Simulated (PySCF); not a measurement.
Q: What does the GFN2-xTB structure of InChI=1S/C3H4O2/c1-2-5-3-4/h2-3H,1H2 look like in three dimensions?

A: 
```
atom  x, y, z in Å
C1    -1.7175    0.1472   -0.0789
C2    -0.5105   -0.2152   -0.4681
O3     0.6040    0.5102   -0.0946
C4     1.7964    0.1007   -0.5133
O5     2.0323   -0.8499   -1.1965
H6    -1.8693    1.0146    0.5385
H7    -2.5801   -0.4200   -0.3722
H8    -0.2991   -1.0769   -1.0882
H9     2.5573    0.7953   -0.1207
```

Orientation and origin are arbitrary. Atoms count from 1 in this order. The 5 heavy atoms lie in one plane (0.000 Å rms). The 3 C–O bonds span 1.194 Å (C4=O5, drawn double) to 1.381 Å (C2–O3, drawn single), a spread of 0.187 Å. Of the pairs four or more bonds apart, O5···H8 is among the closest relative to their van der Waals radii: 2.35 Å, 86 % of the sum of Bondi's values.

Bonds between heavy atoms (Å): C1=C2 1.319, C2–O3 1.381, O3–C4 1.328, C4=O5 1.194.

The geometry is computed with GFN2-xTB (gas phase).

Point group: Cs (tolerance 0.08 Å). Not checked by GFN2-xTB frequencies. The numbers are those of one conformer (C1–C2–O3–C4 180°, C2–O3–C4–O5 0°).

Time and hardware: the TDDFT B3LYP/def2-SVPD run behind this (9 atoms in its input) took 8.5 s of wall time on one thread (processor not recorded).
